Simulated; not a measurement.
Input file:

```yaml
crystal:
  periodic: [false, false, false]
  atoms:
    - {symbol: Si, position_ang: [0.000000, 0.000000, 0.649966]}
    - {symbol: B, position_ang: [0.000000, 0.000000, -1.342837]}
    - {symbol: H, position_ang: [0.000000, -1.075954, -1.853888]}
    - {symbol: H, position_ang: [0.000000, 1.075954, -1.853888]}
basis:
  gaussian: {orbitals: "6-31++G**"}
magnetization: {spin_polarized: true, initial_magnetization: 3}
correlation: {method: mp2, electrons: valence}
```

```sh
$ dft run in.yaml --threads 1 --pin off --events-out ev --progress --plain --max-ram 2393MiB
```

The program prints:

```
471 factors; integrals over basis functions are off by at most 1.5e-3 eV
mean field evaluation 1: about -8560.3551 eV, gradient 1.0e1 eV
mean field evaluation 2: about -8560.3971 eV, gradient 1.0e1 eV
mean field evaluation 4: about -8561.6632 eV, gradient 1.7e0 eV
mean field evaluation 8: about -8561.8611 eV, gradient 4.6e-1 eV
mean field evaluation 16: about -8561.8856 eV, gradient 1.7e-6 eV
mean field -8561.88555126 eV, -314.6434905545 hartree, gradient 1.7e-6 eV, S^2 3.752588; 0 other end points of the search recorded, 0 dependent functions left out
6 core orbitals not correlated: weight in the atoms' cores, before any rotation towards them, 1.000 or more for the frozen orbitals, at most 0.000 for the correlated occupied ones
reference -8561.88555126 eV, -314.6434905545 hartree; 6, 3 occupied and 42, 45 virtual orbitals, 471 factors
second order -3.55494775 eV of doubles, -0.00000000 eV of singles
Total energy: -8565.44049901 eV, -314.7741324745 hartree
```

Ran on 1 thread of Intel Xeon Platinum 8375C, shared host: 0.49 s wall, 0.09 GiB peak host memory.
